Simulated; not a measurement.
Antifluorite Na2Se, treated with r²SCAN+rVV10 (plane waves, PAW).

Run with plane-wave cutoff 560 eV, 8×8×8 k mesh, Fermi–Dirac smearing 0.01 eV, scalar-relativistic PAW data made under PBE.

Energies at three volumes about the minimum:

| V (Å³/atom) | E − E_lowest (meV/atom) |
|---|---|
| 25.120 | 0.90 |
| 25.633 | 0.00 |
| 26.146 | 0.84 |

Fit a parabola by hand: where is the minimum, what lattice constant follows, and what is the bulk modulus?

Slopes: (0.00 − 0.90)/(25.633 − 25.120) = -1.754 and (0.84 − 0.00)/(26.146 − 25.633) = 1.637 meV/Å³. Curvature E″ = 2 × (1.637 − (-1.754))/(26.146 − 25.120) = 6.610 meV/Å⁶. From the middle of the first interval, the slope vanishes at V0 = 25.3765 − (-1.754)/6.610 = 25.642 Å³/atom. B = V0 E″ = 25.642 × 6.610 meV/Å³ × 0.1602 GPa per meV/Å³ = 27.2 GPa. With 12 atoms in the cube, a = (12 × 25.642)^(1/3) = 6.751 Å. The full Birch–Murnaghan fit to all volumes gives V0 = 25.633 Å³/atom and B0 = 27.2 GPa.
